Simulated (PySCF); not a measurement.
hydrogen isocyanide (CHN), SMILES [C-]#[NH+]. Atoms are numbered in the order given.

```xyz
3

C      0.0000     0.0000     0.7365
N      0.0000     0.0000    -0.4277
H      0.0000     0.0000    -1.4255
```

Geometry optimised at B3LYP-D3(BJ)/def2-TZVPD.

Calculation: PBE/def2-TZVPD run with PySCF.

Mulliken values depend strongly on the basis, most of all with diffuse functions as here. ESP charges are fitted to the potential on shells at 1.4 to 2.0 van der Waals radii. Atomic charges (e):

```csv
atom,Mulliken,meta-Löwdin,IAO,ESP fit
C1,-0.32,-0.09,…,-0.29
N2,0.10,-0.20,…,-0.02
H3,0.23,0.29,…,0.30
```

**Question.** What belongs in the gaps? (An estimate is asked for; the answer gives what the named calculation found.)

**Answer.** 
- C1, IAO: -0.05
- N2, IAO: -0.27
- H3, IAO: 0.32
